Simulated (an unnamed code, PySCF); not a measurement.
Noncovalent pair: H2O (SMILES O) (first 3 atoms) with CH4O (SMILES CO); geometry from B3LYP-D3(BJ)/def2-TZVP, rigid monomers moved along the line of their centres of mass till H3···O5 is 2.64 Å.
(charge 0, multiplicity 1):
```xyz
9

O     -0.1137     0.0485    -0.3098
H      0.6602    -0.1621    -0.8404
H      0.0978    -0.2565     0.5888
C      0.3029     0.7757     3.8021
O      0.4359    -0.5136     3.1992
H     -0.6847     1.2069     3.6189
H      1.0515     1.4143     3.3382
H      0.4908     0.7320     4.8783
H     -0.2302    -1.1031     3.5679
```

Interaction energies are E(AB) − E(A) − E(B) at the monomers' geometry in the complex; basis-set methods are counterpoise corrected.

Cores are frozen in the correlated methods. CBS(a, b) extrapolates the correlation energy as X⁻³ and adds the Hartree–Fock energy of set b.

Programs: unnamed code (Gaussian orbitals); PySCF for the dispersion terms. Each number belongs to the level named beside it.

PBE/def2-TZVPPD gives -12.8 kJ/mol for the interaction energy.

Problem. How do the other levels lie against it? Give each less PBE: PBE-D3(BJ)/def2-TZVPPD, r2SCAN/def2-TZVPPD, PBE0/def2-TZVPPD, wB97M-V/def2-TZVPPD, MP2/CBS(aug-cc-pVDZ, aug-cc-pVTZ), MP2/CBS(aug-cc-pVDZ, aug-cc-pVTZ) + ΔCCSD(T)/aug-cc-pVDZ.

Solution. PBE-D3(BJ)/def2-TZVPPD -1.6; r2SCAN/def2-TZVPPD -0.2; PBE0/def2-TZVPPD 0.2; wB97M-V/def2-TZVPPD -0.7; MP2/CBS(aug-cc-pVDZ, aug-cc-pVTZ) -0.9; MP2/CBS(aug-cc-pVDZ, aug-cc-pVTZ) + ΔCCSD(T)/aug-cc-pVDZ -0.8 kJ/mol. 1 of 6 lie above PBE; the widest gap is to PBE-D3(BJ)/def2-TZVPPD.

The unnamed code is a first-principles code.
